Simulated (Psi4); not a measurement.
A dimer, CH4 ··· ClF (SMILES C and FCl); the first 5 atoms form monomer A.

```
7

C      0.0000     0.0000     0.0000
H     -0.6161    -0.8703    -0.2220
H     -0.4659     0.8910    -0.4187
H      0.0939     0.1125     1.0792
H      0.9880    -0.1332    -0.4385
F      2.6925     3.6844     1.4815
Cl     1.7749     2.3913     1.0590
```

**Question.** What interaction energy does SAPT0/jun-cc-pVDZ, frozen core (Psi4 1.11) give, and which attractive term is the largest?

**Answer.** Total -1.47 kJ/mol: electrostatics -4.67, exchange 11.00, induction -2.73, dispersion -5.08. The most attractive term is dispersion.
